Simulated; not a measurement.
Input (RI-MP2/def2-QZVPPD):
A basis named .json is the Basis Set Exchange file of that set.

Input:
```yaml
crystal:
  periodic: [false, false, false]
  atoms:
    - {symbol: C, position_ang: [-0.71022460, 0.07832482, 0.06152043]}
    - {symbol: C, position_ang: [0.71022460, -0.07832482, -0.06152043]}
    - {symbol: H, position_ang: [-1.28075570, -0.41847643, -0.79118062]}
    - {symbol: H, position_ang: [-1.08454656, 1.05197896, -0.39815009]}
    - {symbol: H, position_ang: [-1.16860170, -0.11789931, 1.02449045]}
    - {symbol: H, position_ang: [1.08454656, -1.05197896, 0.39815009]}
    - {symbol: H, position_ang: [1.28075570, 0.41847643, 0.79118062]}
    - {symbol: H, position_ang: [1.16860170, 0.11789931, -1.02449045]}
basis:
  gaussian:
    orbitals: def2-QZVPPD.json
    fitting: {mean_field: def2-universal-jkfit, correlation: def2-QZVPPD-RIFIT.json}
total_charge: 1
magnetization: {spin_polarized: true, initial_magnetization: 1}
correlation: {method: mp2, electrons: outside_noble_gas}
```

Output:

```
Functional definition: HF
integrals: 0.33 GiB planned
258 factors; integrals over basis functions are off by at most 1.8e0 eV
mean field: 0.85 GiB planned
mean field evaluation 1: about -2141.6019 eV, gradient 2.9e1 eV
mean field evaluation 2: about -2144.9114 eV, gradient 1.2e1 eV
mean field evaluation 4: about -2145.6150 eV, gradient 6.1e-1 eV
mean field evaluation 8: about -2145.6222 eV, gradient 1.2e-6 eV
mean field evaluation 16: about -2145.6159 eV, gradient 2.9e-1 eV
mean field -2145.62223684 eV, -78.8501628490 hartree, gradient 6.8e-7 eV, S^2 0.772047; 2 other end points of the search recorded, 0 dependent functions left out
2 core orbitals not correlated
704 factors; their error is unknown
reference -2145.62223684 eV, -78.8501628490 hartree; 7, 6 occupied and 315, 316 virtual orbitals, 704 factors
second order -10.10358379 eV of doubles, -0.00000000 eV of singles
Total energy: -2155.72582064 eV, -79.2214627049 hartree
```
